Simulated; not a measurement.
1T (CdI2-type) PtSe₂, treated with PBE0 (plane waves, PAW).

The input as run:

Input:
```yaml
crystal:
  lattice:
    - [1.8585552409, -3.219112106, 0.0]
    - [1.8585552409, 3.219112106, 0.0]
    - [0.0, 0.0, 5.8301892425]
  atoms:
    - { symbol: Pt, position: [0.0, 0.0, 0.0] }
    - { symbol: Se, position: [0.3333333333, 0.6666666667, 0.2249302747] }
    - { symbol: Se, position: [0.6666666667, 0.3333333333, 0.7750697253] }
kpoints:
  mp_grid: { grid: [12, 12, 4] }
hamiltonian:
  xc: pbe0
  pseudopotentials: { kind: paw }
  dispersion: none
scf:
  occupations: { method: fermi_dirac, width: 0.05 }
output:
  forces: true
  stress: true
  eigenvalues: true
basis:
  ecutwfc: 500
  ecutrho_ratio: 4
  xc_grid: 2
magnetization:
  spin_polarized: false
```

From the output:

```
WARN output.stress: scf.convergence.dr2_threshold = 1e-7 eV (the SCF's general default) is looser than the 3e-10 eV advised for a printed stress (1e-10 eV for …
WARN output.stress: scf.exx.energy_threshold = 1e-6 eV is looser than the 3e-8 eV advised for a stress under a hybrid functional (1e-8 eV for each atom of the …
Crystal: 3 atoms, lattice volume = 69.763 Å³
Basis set: ecut = 500 eV, 1773 PW (Γ), exchange–correlation on 60×60×90 points (8 copies of the dense FFT grid, shifted against one another)
Bands: 30, of which v1, the nominal top of the filled ones, is band 25 counted from 1 (24 counted from 0)
Symmetry: 12 space group operations
Space group: P-3m1 (ITA 164), of the structure as read, at distance tolerance 4.1e-5 Å
k-points: 69 of 576
Functional: x = pbe(κ = 0.804, μ = 0.2195149727645171), c = pbe(β = 0.06672455060314922), warm-up for x = 0.75 pbe(κ = 0.804, μ = 0.2195149727645171) + 0.25 exact, c = pbe(β = 0.06672455060314922)
SCF iter   1: F=—  HF=-23462.359607 eV  |F-HF|=—  |Δ(HF+E_count)|=         —  Δρ=5.34e-3  dr2=2.16e-2
SCF iter   2: F=—  HF=-23462.363048 eV  |F-HF|=—  |Δ(HF+E_count)|=   3.44e-3  Δρ=5.12e-3  dr2=3.83e-2
  ...
Crystal: 3 atoms, lattice volume = 69.763 Å³
Initial density: handed on by an earlier stage of this run
Functional: x = 0.75 pbe(κ = 0.804, μ = 0.2195149727645171) + 0.25 exact, c = pbe(β = 0.06672455060314922)
Crystal: 3 atoms, lattice volume = 69.763 Å³
SCF 3 converged in 6 iterations: F = -23464.656286 eV  dr2 = 2.07e-10
Crystal: 3 atoms, lattice volume = 69.763 Å³
SCF iter   1: F=—  HF=-23464.656286 eV  |F-HF|=—  |Δ(HF+E_count)|=         —  Δρ=4.62e-6  dr2=3.18e-9
SCF iter   2: F=-23464.656286 eV  HF=-23464.656286 eV  |F-HF|=5.09e-10  |Δ(HF+E_count)|=   3.04e-9  Δρ=2.81e-6  dr2=1.01e-9
SCF 4 converged in 2 iterations: F = -23464.656286 eV  dr2 = 1.01e-9
Free energy (F): -23464.656286 eV
Internal energy: -23464.656286 eV  (E = F + TS)
E sigma→0 (E₀):  -23464.656286 eV
Fermi energy:    10.592415 eV
--- Forces (eV/Å), atoms counted from 1 ---
  atom   1  Pt     0.00000000    -0.00000000     0.00000000
  atom   2  Se     0.00000000     0.00000000    -0.30129484
  atom   3  Se     0.00000000     0.00000000     0.30129484
--- Stress (GPa, compression-positive) ---
       -1.818428      -0.000000      -0.000000
        0.000000      -1.818428       0.000000
       -0.000000       0.000000      -1.148533
  P = ⅓ Tr σ = -1.5951 GPa (-15.951 kbar)
```

The PAW data were made under PBE.

Note: hybrids on metals are sensitive to the k mesh and can open a false gap. Note: the cell comes from a level without a dispersion term, which matters for the spacing of layers, chains or molecules. Note: cell and atoms aren't relaxed at this level (largest force 0.30 eV/Å, pressure -1.6 GPa). Note: the cell has widely spaced layers and the level no dispersion term, so their spacing and the moduli can rest on weak binding.

Cost on a shared machine: roughly 11 core-minutes.

The program is an electronic-structure code.
